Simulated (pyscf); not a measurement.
PySCF, gas phase, ωB97X-D3(BJ)/def2-SVP geometries.

Q: Estimate the classical barrier height and the reaction energy of `[SiH2][GeH3]` [doublet] + `[H][H]` -> `[SiH3]` [doublet] + `[GeH4]` at ωB97M-D3(BJ)/def2-TZVP. The step runs on the doublet surface, breaks Ge–Si, H–H and forms H–Si, Ge–H; take the separated reactants as zero.

A: ΔE‡ = 2.12 eV, ΔE = +0.01 eV. Zero-point energy shifts the barrier by -0.04 eV. It is a four-centre exchange, with an imaginary mode of 416i cm⁻¹. The same reactants have a lower exit, to H₃Si–GeH₃ + H• (barrier +0.78 eV at ωB97M-D3(BJ)/def2-TZVP, against +2.12 eV here). •H₂Si–GeH₃ lies 0.36 eV over its isomer H₃Si–GeH₂• (electronic energy, ωB97M-D3(BJ)/def2-TZVP). One saddle was located; it need not be the lowest between these sides. Elements up to Kr have no core potential and no relativistic terms here.
